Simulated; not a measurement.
## Nudged elastic band run: C$_{2}$H$_{5}$O

input.yaml

```yaml
crystal:
  periodic: [false, false, false]
  atoms:
    - { symbol: C, position_ang: [-0.598585, 0.913224, -0.747762] }
    - { symbol: O, position_ang: [0.586506, 0.324574, -0.447973] }
    - { symbol: C, position_ang: [0.512752, -0.761468, 0.455787] }
    - { symbol: H, position_ang: [-1.423762, 0.843006, -0.014529] }
    - { symbol: H, position_ang: [-0.499229, 1.790099, -1.403569] }
    - { symbol: H, position_ang: [0.079087, -0.447784, 1.434654] }
    - { symbol: H, position_ang: [1.543542, -1.128083, 0.621318] }
    - { symbol: H, position_ang: [-0.108111, -1.590668, 0.046274] }
magnetization:
  spin_polarized: true
  initial_magnetization: 1
basis:
  gaussian: { orbitals: def2-SVP }
hamiltonian:
  xc: pbe
  dispersion: d4
neb:
  order_check: false
  images: 7
  f_tol: 0.05
  max_iterations: 60
  final_atoms:
    - { symbol: C, position_ang: [-0.55266357, 1.05782784, -0.568649] }
    - { symbol: O, position_ang: [-0.09462982, -0.20270126, -0.77245895] }
    - { symbol: C, position_ang: [0.34582587, -0.88297819, 0.38712677] }
    - { symbol: H, position_ang: [-0.18570576, 1.61784756, 0.31158822] }
    - { symbol: H, position_ang: [-0.82850449, 1.58050054, -1.49575524] }
    - { symbol: H, position_ang: [-0.48336055, -1.01973994, 1.11870044] }
    - { symbol: H, position_ang: [1.17376969, -0.33183966, 0.89282815] }
    - { symbol: H, position_ang: [0.71746862, -1.87601688, 0.0708196] }
  initial_path:
    images:
      - { positions_ang: [[-0.598585, 0.913224, -0.747762], [0.586506, 0.324574, -0.447973], [0.512752, -0.761468, 0.455787], [-1.423762, 0.843006, -0.014529], [-0.499229, 1.790099, -1.403569], [0.079087, -0.447784, 1.434654], [1.543542, -1.128083, 0.621318], [-0.108111, -1.590668, 0.046274]] }
      - { positions_ang: [[-0.55903039, 0.93657903, -0.69988138], [0.48893809, 0.22343976, -0.54237759], [0.47334856, -0.78857149, 0.42651596], [-1.25184686, 0.94467777, 0.08919549], [-0.53195501, 1.7656658, -1.40928279], [-0.05108903, -0.49722512, 1.34260417], [1.49206198, -0.97874588, 0.67340566], [0.03177267, -1.66291987, 0.06402047]] }
      - { positions_ang: [[-0.51947578, 0.95993406, -0.65200076], [0.39137018, 0.12230551, -0.63678218], [0.43394513, -0.81567499, 0.39724492], [-1.07993172, 1.04634955, 0.19291998], [-0.56468103, 1.74123261, -1.41499658], [-0.18126506, -0.54666624, 1.25055435], [1.44058195, -0.82940875, 0.72549332], [0.17165634, -1.73517174, 0.08176694]] }
      - { positions_ang: [[-0.47992117, 0.98328909, -0.60412014], [0.29380227, 0.02117127, -0.73118677], [0.39454169, -0.84277848, 0.36797388], [-0.90801659, 1.14802132, 0.29664447], [-0.59740704, 1.71679941, -1.42071036], [-0.31144109, -0.59610736, 1.15850452], [1.38910193, -0.68007163, 0.77758098], [0.31154, -1.80742362, 0.09951341]] }
      - { positions_ang: [[-0.44036656, 1.00664412, -0.55623951], [0.19623436, -0.07996297, -0.82559136], [0.35513825, -0.86988198, 0.33870284], [-0.73610145, 1.24969309, 0.40036896], [-0.63013306, 1.69236621, -1.42642415], [-0.44161712, -0.64554848, 1.06645469], [1.3376219, -0.53073451, 0.82966865], [0.45142367, -1.87967549, 0.11725988]] }
      - { positions_ang: [[-0.46844081, 1.01944005, -0.55934188], [0.12351831, -0.11064754, -0.81230825], [0.35281016, -0.87315603, 0.35080882], [-0.59850253, 1.34173171, 0.37817378], [-0.67972592, 1.66439979, -1.44375692], [-0.45205297, -0.73909635, 1.07951613], [1.29665885, -0.4810108, 0.84545852], [0.51793491, -1.87876084, 0.10564981]] }
      - { positions_ang: [[-0.49651507, 1.03223598, -0.56244426], [0.05080227, -0.14133212, -0.79902515], [0.35048206, -0.87643008, 0.3629148], [-0.46090361, 1.43377033, 0.35597859], [-0.72931877, 1.63643337, -1.4610897], [-0.46248883, -0.83264421, 1.09257757], [1.2556958, -0.43128709, 0.8612484], [0.58444614, -1.87784619, 0.09403974]] }
      - { positions_ang: [[-0.52458932, 1.04503191, -0.56554663], [-0.02191377, -0.17201669, -0.78574205], [0.34815397, -0.87970414, 0.37502079], [-0.32330468, 1.52580894, 0.33378341], [-0.77891163, 1.60846696, -1.47842247], [-0.47292469, -0.92619208, 1.10563901], [1.21473275, -0.38156337, 0.87703827], [0.65095738, -1.87693153, 0.08242967]] }
      - { positions_ang: [[-0.55266357, 1.05782784, -0.568649], [-0.09462982, -0.20270126, -0.77245895], [0.34582587, -0.88297819, 0.38712677], [-0.18570576, 1.61784756, 0.31158822], [-0.82850449, 1.58050054, -1.49575524], [-0.48336055, -1.01973994, 1.11870044], [1.17376969, -0.33183966, 0.89282815], [0.71746862, -1.87601688, 0.0708196]] }
```

Run as:

```bash
$ dft run input.yaml --threads 1 --pin off --max-ram 2048MiB --backend cpu --events-out ev --progress --plain --runs-dir out
```

Output, in part (warnings, iteration lines, the closing report on the highest movable image, with atoms numbered from 0):

```
NEB end point (image 0): max|allowed force component| = 7.320e-3 eV/Å (the criterion of neb.relax_end_points is 1.000e-2)
NEB end point (image 8): max|allowed force component| = 1.138e-2 eV/Å (the criterion of neb.relax_end_points is 1.000e-2)
NEB iter   1: max|band force component| = 5.124e0 eV/Å  barrier→ = 0.9442 eV  barrier← = 0.9442 eV  Δτ_max = 0.1961 Å  (241 SCF iters)
NEB iter   2: max|band force component| = 1.648e0 eV/Å  barrier→ = 0.1709 eV  barrier← = 0.1709 eV  Δτ_max = 0.1241 Å  (204 SCF iters)
NEB iter   3: max|band force component| = 6.047e-1 eV/Å  barrier→ = 0.0981 eV  barrier← = 0.0981 eV  Δτ_max = 0.1091 Å  (209 SCF iters)
NEB iter   4: max|band force component| = 2.738e-1 eV/Å  barrier→ = 0.0902 eV  barrier← = 0.0902 eV  CI = image 3  Δτ_max = 0.0445 Å  (215 SCF iters)
NEB iter   5: max|band force component| = 2.339e-1 eV/Å  barrier→ = 0.0891 eV  barrier← = 0.0891 eV  CI = image 3  Δτ_max = 0.1906 Å  (205 SCF iters)
NEB iter   6: max|band force component| = 3.394e-1 eV/Å  barrier→ = 0.0847 eV  barrier← = 0.0847 eV  CI = image 3  Δτ_max = 0.0997 Å  (216 SCF iters)
NEB iter   7: max|band force component| = 1.793e-1 eV/Å  barrier→ = 0.0760 eV  barrier← = 0.0760 eV  CI = image 3  Δτ_max = 0.0996 Å  (203 SCF iters)
NEB iter   8: max|band force component| = 1.084e-1 eV/Å  barrier→ = 0.0684 eV  barrier← = 0.0684 eV  CI = image 3  Δτ_max = 0.0677 Å  (208 SCF iters)
NEB iter   9: max|band force component| = 8.328e-2 eV/Å  barrier→ = 0.0717 eV  barrier← = 0.0717 eV  CI = image 3  Δτ_max = 0.0584 Å  (200 SCF iters)
NEB iter  10: max|band force component| = 2.863e-2 eV/Å  barrier→ = 0.0723 eV  barrier← = 0.0723 eV  CI = image 3  Δτ_max = 0.0000 Å  (399 SCF iters)
Total energy: -4192.01069774 eV, -154.0535516949 hartree
Atom 0 at    -0.458716     1.131544    -0.556176 Å, force     0.032355    -0.003751     0.013546 eV/Å
Atom 1 at     0.386066     0.073911    -0.686532 Å, force    -0.012838     0.020734     0.003448 eV/Å
Atom 2 at     0.477662    -0.824714     0.403885 Å, force    -0.018985     0.011555     0.007466 eV/Å
Atom 3 at    -1.293035     1.058318     0.165604 Å, force     0.006560    -0.017279    -0.012361 eV/Å
Atom 4 at    -0.554173     1.729609    -1.473509 Å, force    -0.004725    -0.007968    -0.006868 eV/Å
Atom 5 at    -0.141122    -0.492561     1.265397 Å, force     0.003200    -0.011137     0.010407 eV/Å
Atom 6 at     1.534643    -0.897652     0.738926 Å, force    -0.002098     0.008669    -0.015356 eV/Å
Atom 7 at     0.140876    -1.835555     0.086605 Å, force    -0.003469    -0.000822    -0.000282 eV/Å
Dipole moment:    -0.079769    -0.191623     0.211086 e Å
```

The run converged. Beside the main top the profile has a ripple of under 15 meV (maxima at images 3, 7), which may be a very shallow well or noise. A vibrational analysis at the climbing image gives one clearly imaginary mode, 194i cm⁻¹: a first-order saddle point.

Final band (atoms are numbered from 1 in the order of the input):

```
image  path coordinate (Å)  energy (eV)  dihedral C1–O2–C3–H6 (°)
    0                 0.00        0.000                       -60
    1                 0.32        0.007                       -47
    2                 0.63        0.042                       -28
    3                 0.95        0.072                        -3
    4                 1.35        0.053                        20
    5                 1.75        0.018                        40
    6                 2.15        0.001                        56
    7                 2.54        0.011                        50
    8                 2.94        0.000                        62
```

The run took 2.8 min on 1 thread of Arm Neoverse V1, with other jobs on the host, peak memory 0.23 GiB.
